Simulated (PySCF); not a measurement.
Cards and structures have been mixed up. Pair them.

Structures:
1. `COCCS(=O)(=O)Cl`
2. `C(C[P@H+](CC)C)#C`
3. `C#CCPC(=C)C`
4. `C#CCC#N`
5. `CO[SiH2]C(=O)O`

Card P (geometry GFN2-xTB):
- Rotational constants A, B, C: 3.182, 0.999, 0.927 GHz
- Static isotropic polarisability (CAM-B3LYP/def2-SVPD): 82.7 au
- Isotropic shieldings of nuclei other than C and H, by class (GIAO PBE0/pcSseg-1): 37 (2 O), 294 (1 O), 180 (1 S), 358 (1 Cl) ppm
- 13C chemical shifts (computed TMS as zero) by class (GIAO PBE0/pcSseg-1): 79.2 (1 C), 67.3 (1 C), 60.6 (1 C) ppm
- HOMO energy (CAM-B3LYP/def2-SVPD): -9.76 eV
- Point group: C1

Card Q (geometry GFN2-xTB):
* Rotational constants A, B, C: 18.411, 3.101, 2.699 GHz
* Static isotropic polarisability (CAM-B3LYP/def2-SVPD): 47.1 au
* HOMO energy (CAM-B3LYP/def2-SVPD): -9.96 eV
* Dipole moment (CAM-B3LYP/def2-SVPD): 3.72 D
* Lowest triplet excitation (Tamm–Dancoff) (TDA CAM-B3LYP/def2-SVPD): 5.50 eV
* Lowest singlet excitation (TDDFT CAM-B3LYP/def2-SVPD): 6.66 eV (186 nm, f = 0.000)

Card R (geometry GFN2-xTB):
- Rotational constants A, B, C: 5.256, 1.902, 1.468 GHz
- Static isotropic polarisability (PBE0/def2-SVPD): 61.8 au
- Strongest line among the 8 lowest singlet transitions (TDDFT PBE0/def2-SVPD): S4 at 7.01 eV (177 nm, f = 0.084)
- HOMO energy (PBE0/def2-SVPD): -7.76 eV
- Lowest singlet excitation (TDDFT PBE0/def2-SVPD): 4.96 eV (250 nm, f = 0.003)
- Lowest triplet excitation (Tamm–Dancoff) (TDA PBE0/def2-SVPD): 4.27 eV

Card S (geometry GFN2-xTB):
* Rotational constants A, B, C: 5.286, 1.070, 0.996 GHz
* Static isotropic polarisability (CAM-B3LYP/def2-SVPD): 97.4 au
* Point group: C1
* HOMO energy (CAM-B3LYP/def2-SVPD): -8.06 eV
* Isotropic shieldings of nuclei other than C and H, by class (GIAO PBE0/pcSseg-1): 371 (1 P) ppm
* Lowest singlet excitation (TDDFT CAM-B3LYP/def2-SVPD): 5.91 eV (210 nm, f = 0.237)

Card T (geometry GFN2-xTB):
* Rotational constants A, B, C: 3.095, 1.355, 1.224 GHz
* Static isotropic polarisability (CAM-B3LYP/def2-SVPD): 85.5 au
* Lowest singlet excitation (TDDFT CAM-B3LYP/def2-SVPD): 6.43 eV (193 nm, f = 0.000)
* Lowest triplet excitation (Tamm–Dancoff) (TDA CAM-B3LYP/def2-SVPD): 5.40 eV
* Isotropic shieldings of nuclei other than C and H, by class (GIAO PBE0/pcSseg-1): 330 (1 P) ppm
* Strongest line among the 8 lowest singlet transitions (TDDFT CAM-B3LYP/def2-SVPD): S7 at 8.36 eV (148 nm, f = 0.094)
* HOMO energy (CAM-B3LYP/def2-SVPD): -13.53 eV

Species are written as SMILES; each is one conformer at its optimised geometry, gas phase, non-relativistic unless stated; the electronic structure was computed with PySCF and density fitting. NMR classes are plain means over equivalent atoms (diastereotopic ones count apart unless rotation or inversion swaps them), as if these changed places fast.

Q: Which card belongs to which structure?

A: P = 1, Q = 4, R = 5, S = 3, T = 2. What ties each card to its structure:
- 1 (card P), C3H7ClO3S, monoisotopic mass 158.0 u, 8 heavy atoms: 3 C in 3 classes; the least shielded carbon (79.2 ppm) is an sp3 carbon bound to sulfur; an asymmetric top with C = 0.927 GHz, the lowest such constant on the cards; polarisability 82.7 au for 82 electrons.
- 2 (card T), [C6H12P]+, monoisotopic mass 115.1 u, 7 heavy atoms: a HOMO at -13.53 eV for the only species of charge +1; an asymmetric top with C = 1.224 GHz; polarisability 85.5 au for 62 electrons.
- 3 (card S), C6H9P, monoisotopic mass 112.0 u, 7 heavy atoms: an asymmetric top with C = 0.996 GHz; polarisability 97.4 au for 60 electrons.
- 4 (card Q), C4H3N, monoisotopic mass 65.0 u, 5 heavy atoms: an asymmetric top with C = 2.699 GHz, the highest such constant on the cards; polarisability 47.1 au for 34 electrons; dipole 3.72 D.
- 5 (card R), C2H6O3Si, monoisotopic mass 106.0 u, 6 heavy atoms: an asymmetric top with C = 1.468 GHz; polarisability 61.8 au for 56 electrons.

Wall-clock times: TDDFT PBE0/def2-SVPD (12 atoms), 23 s; PBE0/pcSseg-1 NMR shielding (3 runs, 15 to 19 atoms), 22 to 61 s each; TDDFT CAM-B3LYP/def2-SVPD (4 runs, 8 to 19 atoms), 6.9 s to 1.8 min each. They ran on one thread of Arm Neoverse V1 (where recorded). This isn't a like-for-like benchmark. Some hosts were shared, so the times are rough.
